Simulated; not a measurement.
Input file for the program: R-wB97X-V/def2-TZVPPD on CH4 (SMILES C) with ghost functions, monomers drawn apart or pushed together. Files ending in .json are basis or fitting sets from the Basis Set Exchange.

Input:
```yaml
crystal:
  periodic: [false, false, false]
  atoms:
    - {symbol: C, position_ang: [-0.02753316, 0.02287696, 0.12921450]}
    - {symbol: H, position_ang: [-0.98491102, -0.49550397, 0.09257225]}
    - {symbol: H, position_ang: [0.26732431, 0.31149980, -0.87885060]}
    - {symbol: H, position_ang: [-0.11932324, 0.91197809, 0.75091302]}
    - {symbol: H, position_ang: [0.72671233, -0.63828296, 0.55382927]}
basis:
  gaussian:
    orbitals: def2-TZVPPD.json
    ghost_atoms:
      - {symbol: C, position_ang: [-0.38165618, -0.66745601, 5.15323757]}
      - {symbol: C, position_ang: [0.44493483, 0.61489859, 5.12715879]}
      - {symbol: H, position_ang: [0.21525339, -1.51731827, 5.49082792]}
      - {symbol: H, position_ang: [-0.76874233, -0.90917715, 4.16187904]}
      - {symbol: H, position_ang: [-1.23518933, -0.57565928, 5.82812694]}
      - {symbol: H, position_ang: [0.83084252, 0.85914766, 6.11898945]}
      - {symbol: H, position_ang: [-0.15133041, 1.46433822, 4.78743813]}
      - {symbol: H, position_ang: [1.29921911, 0.52295701, 4.45376761]}
hamiltonian:
  xc: {name: wB97X-V}
scf: {lower_state_search: off}
```

It printed:

```
WARN dft: RAYON_NUM_THREADS=2 ignored (pool sized by the plan → 2); use --threads N
Functional definition: wB97X-V
these checks for a lower state are left out or cut short: stability, starts, cluster_reference, orbital_swaps, neighbouring_geometries, increment
integrals: 0.18 GiB planned
1034 factors; their error is unknown
integrals: 0.21 GiB planned
399 factors; integrals over basis functions are off by at most 2.0e-5 eV
mean field: 1.69 GiB planned
mean field evaluation 1: about -1100.5135 eV, gradient 3.1e1 eV
mean field evaluation 2: about -1101.6143 eV, gradient 2.0e1 eV
mean field evaluation 4: about -1102.5193 eV, gradient 1.2e-1 eV
mean field evaluation 8: about -1102.5114 eV, gradient 4.2e-2 eV
mean field -1102.51139792 eV, -40.5165465644 hartree, gradient 8.2e-6 eV, S^2 0.000000; 0 other end points of the search recorded, 0 dependent functions left out
reference -1102.51139649 eV, -40.5165465118 hartree; 5, 5 occupied and 276, 276 virtual orbitals, 1034 factors
Total energy: -1102.51139649 eV, -40.5165465118 hartree
Checks for a lower state left out: stability, starts, cluster_reference, orbital_swaps, neighbouring_geometries, increment
```

Self-consistency was reached.

Cost: around 4 core-seconds (rough).
